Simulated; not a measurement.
Spin states of BH, started from a rough parent molecule geometry. Each multiplicity (1, 3) was relaxed separately, from its own frozen-core CCSD(T)/cc-pVTZ geometry; that of the singlet:

```xyz
2

B      0.3223     0.1436    -0.5070
H     -0.3223    -0.1436     0.5070
```

Charge 0. Energies are electronic, without zero-point terms. Runs at multiplicity 5 are not shown (unconverged, doubtful or too high), so this orders the listed states alone. The multiplicity alone is fixed; the spatial state is the one that the search reached.

Which multiplicity is lowest with frozen-core full CI/cc-pVTZ (restricted for the singlet, unrestricted otherwise), and by how much?

Singlet < triplet. The singlet lies lowest; the triplet follows 30.4 kcal/mol above it.

```csv
state,ΔE (kcal/mol),<S²> of the reference,point group,bonding,Hessian
singlet,0.0,0.00,C∞v,same bonds,minimum
triplet,30.4,2.00,C∞v,same bonds,minimum
```

- singlet: Bond lengths (Å): B1–H2 1.235.
- triplet: Bond lengths (Å): B1–H2 1.194.

Full CI is exact only within this basis and frozen core, and gives the lowest state of the symmetry of its starting determinant.
